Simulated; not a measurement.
A run for the program: R-CCSD(T)/aug-cc-pVTZ on CH4O (SMILES CO).

Input:
```yaml
crystal:
  periodic: [false, false, false]
  atoms:
    - {symbol: C, position_ang: [0.18949797, -0.32847337, 4.31525397]}
    - {symbol: O, position_ang: [-1.05900624, 0.15267390, 3.84304941]}
    - {symbol: H, position_ang: [0.67341676, -0.99923569, 3.59583655]}
    - {symbol: H, position_ang: [-0.01012288, -0.89167492, 5.22603537]}
    - {symbol: H, position_ang: [0.88232549, 0.48537233, 4.55798746]}
    - {symbol: H, position_ang: [-0.90838360, 0.63245724, 3.02270751]}
basis:
  gaussian:
    orbitals: aug-cc-pVTZ
magnetization: {spin_polarized: false}
correlation: {method: ccsd_t, electrons: outside_noble_gas}
scf: {lower_state_search: off}
```

The head of its log:

```
WARN dft: RAYON_NUM_THREADS=1 ignored (pool sized by the plan → 1); use --threads N
Functional definition: HF
these checks for a lower state are left out or cut short: stability, starts, cluster_reference, orbital_swaps, neighbouring_geometries, increment
integrals: 0.65 GiB planned
1042 factors; integrals over basis functions are off by at most 8.4e-4 eV
mean field: 0.40 GiB planned
mean field evaluation 1: about -3129.8787 eV, gradient 3.1e1 eV
mean field evaluation 2: about -3129.8787 eV, gradient 3.1e1 eV
mean field evaluation 4: about -3131.7906 eV, gradient 2.7e0 eV
mean field evaluation 8: about -3131.8121 eV, gradient 1.2e-4 eV
mean field -3131.81214953 eV, -115.0919736768 hartree, gradient 2.6e-6 eV, S^2 0.000000; 0 other end points of the search recorded, 0 dependent functions left out
2 core orbitals not correlated
reference -3131.81214953 eV, -115.0919736768 hartree; 7, 7 occupied and 175, 175 virtual orbitals, 1042 factors
```

Q: Predict the final total energy.

A: -115.5623 hartree (reference determinant -115.0920, T1 diagnostic 0.010).
